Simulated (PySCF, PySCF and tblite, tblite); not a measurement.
# C₅H₁₂: telling isomers apart by computed NMR

Aim: see whether computed shieldings tell isomers of C₅H₁₂ apart.

Programs: PySCF 2.14.0 with density-fitted response routines of our own, and tblite 0.8.0. All values are computed, except where a source is named. Atoms count from 0 throughout.

## 1. The molecule as given

17 atoms, charge 0, multiplicity 1; geometry from: MMFF94s geometry. This is the first candidate.

Bonds of the start (Å): C0–C1 1.54, C0–H5 1.10, C0–H6 1.10, C0–H7 1.10, C1–C2 1.54, C1–C3 1.53, C1–C4 1.52, C2–H10 1.10, C2–H8 1.09, C2–H9 1.11, C3–H11 1.10, C3–H12 1.11, C3–H13 1.10, C4–H14 1.11, C4–H15 1.10, C4–H16 1.09.

## 2. GFN2-xTB relaxation, isomer A, conformer 1

Job settings and geometry (Å):

```
{"job": {"xc": "GFN2-xTB", "basis": "xTB", "kind": "relax"}, "charge": 0, "multiplicity": 1}
C      1.168600    -0.407500    -0.923000
C     -0.005400     0.004300    -0.011500
C      0.314900     1.356900     0.643400
C     -0.174600    -1.049900     1.089500
C     -1.294900     0.099000    -0.815600
H      0.965100    -1.375000    -1.398600
H      1.309200     0.335500    -1.723000
H      2.105300    -0.480300    -0.358900
H      1.230500     1.316900     1.235400
H     -0.510700     1.675700     1.308600
H      0.432000     2.135800    -0.123500
H     -0.397600    -2.044900     0.671600
H     -1.002000    -0.794400     1.782600
H      0.739400    -1.153300     1.700000
H     -1.203900     0.857900    -1.615900
H     -2.144800     0.389600    -0.179700
H     -1.538000    -0.854300    -1.291400
```

On the command line:

```
OMP_NUM_THREADS=1 python ens_run.py task.json out
```

One launch serves the whole session.

The log of the run:

```text
step      E/eV     max force
  0    -458.07149    0.690
  1    -458.10548    0.262
  2    -458.11216    0.191
  3    -458.11526    0.130
  4    -458.11711    0.077
  5    -458.11820    0.070
  6    -458.11940    0.083
  7    -458.12013    0.052
  8    -458.12037    0.028
  9    -458.12037    0.028
 10    -458.12040    0.014
 11    -458.12042    0.008
 12    -458.12042    0.007
 13    -458.12043    0.004
```

The energy fell by 0.049 eV, and the atoms moved 0.02 Å (root mean square).

## 3. Shieldings, isomer A, conformer 1: CAM-B3LYP/pcSseg-1 in chloroform

Job settings and geometry (Å):

```
{"job": {"xc": "CAM-B3LYP", "basis": "pcSseg-1", "solvent": "chloroform", "kind": "nmr", "pop": true}, "charge": 0, "multiplicity": 1}
C      1.155737    -0.402450    -0.919467
C     -0.000168     0.000473    -0.001380
C      0.306202     1.355848     0.639120
C     -0.172620    -1.053341     1.094315
C     -1.290716     0.102522    -0.817108
H      0.957858    -1.365959    -1.384352
H      1.294316     0.335508    -1.706761
H      2.082784    -0.478991    -0.355173
H      1.221487     1.304047     1.224804
H     -0.504633     1.659640     1.297719
H      0.431489     2.120506    -0.124473
H     -0.393770    -2.025462     0.659138
H     -0.989527    -0.782544     1.759635
H      0.735597    -1.142200     1.686368
H     -1.190511     0.850296    -1.600907
H     -2.124558     0.386198    -0.178420
H     -1.525965    -0.852060    -1.282967
```

The log of the run:

```text
coarse grid: 12872 points
cycle   1  E = -197.5427351836  dE =  4.001e-01  |g| = 3.447e-01  |ddm| = 3.235e+00
cycle   2  E = -197.5549039250  dE = -1.217e-02  |g| = 2.844e-01  |ddm| = 4.836e-01
cycle   3  E = -197.5750885350  dE = -2.018e-02  |g| = 1.993e-02  |ddm| = 2.261e-01
cycle   4  E = -197.5751655279  dE = -7.699e-05  |g| = 1.321e-02  |ddm| = 2.887e-02
cycle   5  E = -197.5752053506  dE = -3.982e-05  |g| = 6.552e-04  |ddm| = 9.908e-03
cycle   6  E = -197.5752054702  dE = -1.196e-07  |g| = 6.048e-05  |ddm| = 1.146e-03
final grid: 120504 points
cycle   7  E = -197.6201415983  dE = -3.514e-05  |g| = 4.759e-03  |ddm| = 2.108e-02
cycle   8  E = -197.6201427883  dE = -1.190e-06  |g| = 4.306e-03  |ddm| = 7.890e-03
cycle   9  E = -197.6201474504  dE = -4.662e-06  |g| = 2.260e-04  |ddm| = 3.436e-03
cycle  10  E = -197.6201474586  dE = -8.202e-09  |g| = 1.491e-04  |ddm| = 3.982e-04
cycle  11  E = -197.6201474637  dE = -5.135e-09  |g| = 1.117e-05  |ddm| = 1.065e-04
cycle  12  E = -197.6201474637  dE = -3.951e-11  |g| = 1.575e-06  |ddm| = 2.292e-05
converged SCF energy = -197.6201474637

GIAO shielding tensors (ppm)
atom      isotropic    diamagn.    paramagn.     s11        s22        s33       span
  0 C      152.159     247.275     -95.115    135.492    135.600    185.387     49.895
  1 C      154.759     241.163     -86.404    154.697    154.773    154.808      0.111
  2 C      152.081     247.297     -95.216    135.407    135.451    185.384     49.977
  3 C      152.106     247.300     -95.194    135.390    135.525    185.404     50.014
  4 C      152.129     247.282     -95.154    135.466    135.533    185.387     49.921
  5 H       30.761      31.361      -0.601     27.268     28.351     36.663      9.395
  6 H       30.761      31.363      -0.602     27.269     28.352     36.661      9.392
  7 H       30.762      31.368      -0.606     27.272     28.360     36.655      9.383
  8 H       30.765      31.377      -0.612     27.278     28.358     36.659      9.381
  9 H       30.765      31.377      -0.612     27.277     28.359     36.658      9.381
 10 H       30.764      31.374      -0.610     27.278     28.354     36.660      9.382
 11 H       30.764      31.377      -0.613     27.278     28.355     36.661      9.383
 12 H       30.768      31.383      -0.615     27.280     28.364     36.661      9.381
 13 H       30.767      31.380      -0.612     27.279     28.359     36.664      9.385
 14 H       30.763      31.366      -0.602     27.272     28.353     36.665      9.393
 15 H       30.762      31.372      -0.610     27.274     28.360     36.651      9.376
 16 H       30.762      31.365      -0.603     27.271     28.352     36.663      9.391
```

It took 17 s on 1 thread of Arm Neoverse V2, shared host.

Key values: HOMO -10.31 eV, LUMO 2.28 eV; dipole 0.00 D.

## 4. Single-point energy, isomer A, conformer 1: PBE0/def2-TZVP in chloroform

The job, as its differences from that of step 3:

```diff
@@ -1,2 +1,2 @@
-{"job": {"xc": "CAM-B3LYP", "basis": "pcSseg-1", "solvent": "chloroform", "kind": "nmr", "pop": true}, "charge": 0, "multiplicity": 1}
+{"job": {"xc": "PBE0", "basis": "def2-TZVP", "solvent": "chloroform", "kind": "sp"}, "charge": 0, "multiplicity": 1}
 C      1.155737    -0.402450    -0.919467
```

The log of the run:

```text
coarse grid: 12872 points
cycle   1  E = -197.5408825461  dE =  2.196e-01  |g| = 4.678e-01  |ddm| = 2.648e+00
cycle   2  E = -197.5257395775  dE =  1.514e-02  |g| = 5.307e-01  |ddm| = 7.732e-01
cycle   3  E = -197.5992614269  dE = -7.352e-02  |g| = 3.885e-02  |ddm| = 4.480e-01
cycle   4  E = -197.5994682890  dE = -2.069e-04  |g| = 2.548e-02  |ddm| = 4.016e-02
cycle   5  E = -197.5996157172  dE = -1.474e-04  |g| = 1.130e-03  |ddm| = 1.580e-02
cycle   6  E = -197.5996159740  dE = -2.568e-07  |g| = 1.324e-04  |ddm| = 1.019e-03
final grid: 120504 points
cycle   7  E = -197.5882061244  dE = -1.021e-04  |g| = 9.431e-03  |ddm| = 9.593e-02
cycle   8  E = -197.5881982919  dE =  7.832e-06  |g| = 1.085e-02  |ddm| = 1.703e-02
cycle   9  E = -197.5882285058  dE = -3.021e-05  |g| = 7.345e-04  |ddm| = 8.511e-03
cycle  10  E = -197.5882286098  dE = -1.039e-07  |g| = 3.353e-04  |ddm| = 8.473e-04
cycle  11  E = -197.5882286346  dE = -2.486e-08  |g| = 3.229e-05  |ddm| = 2.752e-04
cycle  12  E = -197.5882286349  dE = -2.207e-10  |g| = 2.193e-06  |ddm| = 5.958e-05
converged SCF energy = -197.5882286349
```

It took 11 s on 1 thread of Arm Neoverse V2, shared host.

In short: HOMO -8.85 eV, LUMO 1.14 eV; dipole 0.00 D.

## 5. The ensemble, isomer A: properties at CAM-B3LYP/pcSseg-1 in chloroform

Job settings and geometry (Å):

```
{"job": {"study": "conf", "smiles": "CC(C)(C)C", "search": {"seed": 197, "n_embed": 90, "ff_keep": 18, "window": 2.5, "nmax": 6, "temps": [250, 298.15, 350], "t_ref": 298.15, "order": 0.002}, "level": {"nmr": {"xc": "CAM-B3LYP", "basis": "pcSseg-1", "solvent": "chloroform"}, "sp": {"xc": "PBE0", "basis": "def2-TZVP", "solvent": "chloroform"}}, "kind": "conf"}, "charge": 0, "multiplicity": 1}
C      1.155737    -0.402450    -0.919467
C     -0.000168     0.000473    -0.001380
C      0.306202     1.355848     0.639120
C     -0.172620    -1.053341     1.094315
C     -1.290716     0.102522    -0.817108
H      0.957858    -1.365959    -1.384352
H      1.294316     0.335508    -1.706761
H      2.082784    -0.478991    -0.355173
H      1.221487     1.304047     1.224804
H     -0.504633     1.659640     1.297719
H      0.431489     2.120506    -0.124473
H     -0.393770    -2.025462     0.659138
H     -0.989527    -0.782544     1.759635
H      0.735597    -1.142200     1.686368
H     -1.190511     0.850296    -1.600907
H     -2.124558     0.386198    -0.178420
H     -1.525965    -0.852060    -1.282967
```

The log of the run:

```text
conformer  sym    E(xTB)   E(DFT)   G(298.15 K)  weight  dipole/D
    1     Td      0.000    0.000    0.000   1.0000    0.001

mean shielding (ppm) by class
class atoms           250 K   298.15 K      350 K
  0 C  0,2,3        152.119    152.119    152.119
  1 C  1            154.759    154.759    154.759
  2 H  5,6,7         30.764     30.764     30.764
```

The search (ETKDG and KDG, MMFF94s, GFN2-xTB) embedded 90 structures, kept 1 distinct ones after the force field and 1 after xTB; 1 was carried on (window 2.5 kcal/mol at the search's own energies). Energies: PBE0/def2-TZVP in chloroform with D3(BJ).

Conformer by conformer (298 K):

```csv
no.,group,mirror pair,ΔE xTB,ΔE DFT,ΔG,weight (%),μ (D),"A, B, C (GHz)"
1,Td,no,0.00,0.00,0.00,100.0,0.00,"4.48, 4.48, 4.48"
```

Energies in kcal/mol. ΔG holds xTB vibrations and rotation, symmetry numbers and mirror pairs.

Shifts against references run at the same level (13C TMS 185.7, 1H TMS 31.76 ppm of shielding), by class of atoms, at 298 K:

```csv
atoms,environment,average
"C0, C2, C3, C4",methyl carbon,33.6
C1,quaternary sp3 carbon,31.0
"H5, H6, H7 and 9 more",hydrogen on a methyl carbon,1.00
```

## 6. GFN2-xTB relaxation, isomer B, conformer 1

Job settings and geometry (Å):

```
{"job": {"xc": "GFN2-xTB", "basis": "xTB", "kind": "relax"}, "charge": 0, "multiplicity": 1}
C     -2.341200    -0.542400     0.102500
C     -0.867000    -0.603200    -0.216600
C     -0.174800     0.741100     0.018800
C      1.292500     0.762400    -0.391800
C      2.160400    -0.148900     0.487400
H     -2.857700     0.186700    -0.545000
H     -2.519500    -0.247000     1.141500
H     -2.809500    -1.511900    -0.054300
H     -0.721400    -0.929800    -1.245500
H     -0.410200    -1.373100     0.435900
H     -0.286000     1.038600     1.065400
H     -0.707500     1.504900    -0.575300
H      1.393000     0.465800    -1.425000
H      1.672300     1.781300    -0.302300
H      1.903200    -1.193200     0.343700
H      2.049900     0.101100     1.552900
H      3.216400    -0.020500     0.213300
```

The log of the run:

```text
step      E/eV     max force
  0    -457.89799    0.836
  1    -457.92295    0.198
  2    -457.92469    0.097
  3    -457.92622    0.062
  4    -457.92678    0.052
  5    -457.92729    0.042
  6    -457.92746    0.033
  7    -457.92746    0.033
  8    -457.92753    0.021
  9    -457.92765    0.015
 10    -457.92767    0.012
 11    -457.92773    0.015
 12    -457.92775    0.014
 13    -457.92778    0.012
 14    -457.92780    0.011
 15    -457.92783    0.012
 16    -457.92785    0.011
 17    -457.92786    0.011
 18    -457.92788    0.014
 19    -457.92791    0.015
 20    -457.92793    0.012
 21    -457.92795    0.007
 22    -457.92795    0.007
 23    -457.92796    0.006
 24    -457.92797    0.008
 25    -457.92797    0.007
 26    -457.92798    0.006
 27    -457.92799    0.007
 28    -457.92799    0.009
 29    -457.92800    0.008
 30    -457.92801    0.006
 31    -457.92801    0.006
 32    -457.92802    0.009
 33    -457.92804    0.010
 34    -457.92805    0.010
 35    -457.92806    0.009
 36    -457.92807    0.010
 37    -457.92808    0.009
 38    -457.92809    0.008
 39    -457.92810    0.006
 40    -457.92811    0.006
 41    -457.92811    0.005
 42    -457.92812    0.005
 43    -457.92812    0.005
 44    -457.92813    0.004
 45    -457.92813    0.005
 46    -457.92813    0.006
 47    -457.92814    0.008
 48    -457.92815    0.008
 49    -457.92816    0.005
 50    -457.92816    0.005
 51    -457.92817    0.005
 52    -457.92817    0.006
 53    -457.92817    0.006
 54    -457.92818    0.006
 55    -457.92818    0.006
 56    -457.92819    0.005
 57    -457.92819    0.005
 58    -457.92819    0.004
```

The energy fell by 0.030 eV, and the atoms moved 0.02 Å (root mean square).

**GFN2-xTB relaxation, isomer B, conformer 2**

Job settings and geometry (Å):

```
{"job": {"xc": "GFN2-xTB", "basis": "xTB", "kind": "relax"}, "charge": 0, "multiplicity": 1}
C     -2.529000     0.060200     0.083900
C     -1.201900    -0.197200     0.741600
C     -0.023800     0.098500    -0.188200
C      1.311800    -0.157800     0.473800
C      2.472200     0.134000    -0.444900
H     -2.630400     1.110900    -0.219900
H     -3.355000    -0.157600     0.772900
H     -2.657800    -0.558000    -0.800200
H     -1.149600    -1.253000     1.071000
H     -1.120400     0.414200     1.658200
H     -0.085400     1.148600    -0.512300
H     -0.124600    -0.517500    -1.092800
H      1.402000     0.453300     1.393400
H      1.372900    -1.213900     0.796700
H      2.423100    -0.480200    -1.348000
H      3.422800    -0.061200     0.062100
H      2.466100     1.188700    -0.759600
```

The log of the run:

```text
step      E/eV     max force
  0    -457.91866    0.861
  1    -457.94768    0.173
  2    -457.94942    0.095
  3    -457.95146    0.073
  4    -457.95188    0.056
  5    -457.95238    0.039
  6    -457.95238    0.039
  7    -457.95248    0.025
  8    -457.95263    0.020
  9    -457.95266    0.018
 10    -457.95272    0.014
 11    -457.95274    0.011
 12    -457.95275    0.009
 13    -457.95276    0.008
 14    -457.95277    0.007
 15    -457.95277    0.006
 16    -457.95278    0.005
 17    -457.95279    0.007
 18    -457.95279    0.005
 19    -457.95280    0.005
 20    -457.95280    0.004
 21    -457.95280    0.004
```

The energy fell by 0.034 eV, and the atoms moved 0.01 Å (root mean square).

## 7. GFN2-xTB relaxation, isomer B, conformer 3

Job settings and geometry (Å):

```
{"job": {"xc": "GFN2-xTB", "basis": "xTB", "kind": "relax"}, "charge": 0, "multiplicity": 1}
C     -1.854200     0.612800     0.247000
C     -0.984800    -0.555900     0.625000
C     -0.023400    -1.010800    -0.478100
C      0.961900     0.056800    -0.975800
C      1.897800     0.546800     0.129400
H     -2.427900     0.401600    -0.670600
H     -1.273500     1.527300     0.087200
H     -2.577600     0.826800     1.049700
H     -1.619900    -1.411000     0.898700
H     -0.418400    -0.313000     1.543600
H     -0.631300    -1.344200    -1.341300
H      0.520700    -1.888700    -0.130300
H      1.561500    -0.389700    -1.760000
H      0.436100     0.897600    -1.414200
H      2.644800     1.230800    -0.304500
H      2.423100    -0.282600     0.611700
H      1.358100     1.107400     0.896100
```

The log of the run:

```text
step      E/eV     max force
  0    -457.86448    0.908
  1    -457.89316    0.201
  2    -457.89571    0.141
  3    -457.89825    0.098
  4    -457.89911    0.064
  5    -457.89982    0.052
  6    -457.90008    0.050
  7    -457.90027    0.030
  8    -457.90027    0.030
  9    -457.90034    0.022
 10    -457.90044    0.019
 11    -457.90049    0.024
 12    -457.90060    0.024
 13    -457.90068    0.024
 14    -457.90081    0.032
 15    -457.90097    0.033
 16    -457.90114    0.026
 17    -457.90126    0.023
 18    -457.90132    0.020
 19    -457.90137    0.017
 20    -457.90141    0.016
 21    -457.90145    0.016
 22    -457.90148    0.010
 23    -457.90149    0.007
 24    -457.90150    0.007
 25    -457.90151    0.006
 26    -457.90151    0.005
 27    -457.90152    0.008
 28    -457.90153    0.011
 29    -457.90154    0.014
 30    -457.90156    0.013
 31    -457.90158    0.013
 32    -457.90159    0.013
 33    -457.90161    0.012
 34    -457.90164    0.013
 35    -457.90167    0.012
 36    -457.90170    0.012
 37    -457.90173    0.014
 38    -457.90177    0.021
 39    -457.90182    0.021
 40    -457.90188    0.017
 41    -457.90193    0.020
 42    -457.90198    0.017
 43    -457.90203    0.019
 44    -457.90210    0.017
 45    -457.90216    0.021
 46    -457.90220    0.015
 47    -457.90223    0.010
 48    -457.90224    0.010
 49    -457.90226    0.009
 50    -457.90226    0.008
 51    -457.90227    0.006
 52    -457.90228    0.007
 53    -457.90228    0.004
```

Gain 0.038 eV; displacement 0.06 Å root mean square.

GFN2-xTB relaxation, isomer B, conformer 4:

Job settings and geometry (Å):

```
{"job": {"xc": "GFN2-xTB", "basis": "xTB", "kind": "relax"}, "charge": 0, "multiplicity": 1}
C      1.618300     0.492100     0.793800
C      1.356300    -0.614600    -0.216500
C      0.068400    -0.484400    -0.997600
C     -1.218700    -0.563600    -0.169300
C     -1.764100     0.785900     0.262400
H      2.613200     0.405400     1.209000
H      0.906900     0.445100     1.626600
H      1.530600     1.483200     0.326700
H      1.381100    -1.586900     0.315700
H      2.191000    -0.637900    -0.914600
H      0.037700    -1.305600    -1.728900
H      0.069000     0.442100    -1.586400
H     -1.996900    -1.062900    -0.752100
H     -1.055800    -1.200600     0.719900
H     -2.697900     0.670300     0.818100
H     -1.984300     1.406200    -0.610100
H     -1.061900     1.338100     0.893400
```

The log of the run:

```text
step      E/eV     max force
  0    -457.81754    0.810
  1    -457.83875    0.143
  2    -457.84057    0.128
  3    -457.84273    0.086
  4    -457.84332    0.070
  5    -457.84386    0.038
  6    -457.84386    0.038
  7    -457.84398    0.035
  8    -457.84430    0.031
  9    -457.84439    0.030
 10    -457.84466    0.032
 11    -457.84483    0.035
 12    -457.84506    0.037
 13    -457.84522    0.036
 14    -457.84534    0.031
 15    -457.84545    0.027
 16    -457.84559    0.027
 17    -457.84572    0.031
 18    -457.84582    0.021
 19    -457.84587    0.020
 20    -457.84591    0.018
 21    -457.84595    0.015
 22    -457.84598    0.015
 23    -457.84601    0.015
 24    -457.84604    0.019
 25    -457.84607    0.019
 26    -457.84611    0.016
 27    -457.84615    0.014
 28    -457.84619    0.016
 29    -457.84622    0.017
 30    -457.84626    0.018
 31    -457.84633    0.025
 32    -457.84641    0.026
 33    -457.84649    0.022
 34    -457.84657    0.023
 35    -457.84664    0.021
 36    -457.84671    0.022
 37    -457.84676    0.017
 38    -457.84681    0.016
 39    -457.84685    0.018
 40    -457.84690    0.018
 41    -457.84695    0.018
 42    -457.84699    0.016
 43    -457.84704    0.016
 44    -457.84710    0.020
 45    -457.84718    0.021
 46    -457.84724    0.019
 47    -457.84729    0.021
 48    -457.84733    0.021
 49    -457.84736    0.013
 50    -457.84738    0.008
 51    -457.84739    0.007
 52    -457.84739    0.005
 53    -457.84739    0.006
 54    -457.84740    0.007
 55    -457.84740    0.006
 56    -457.84741    0.004
```

Relaxing gained 0.030 eV and moved the atoms by 0.06 Å on average (rms).

(Part 1 of 4 ends here.)
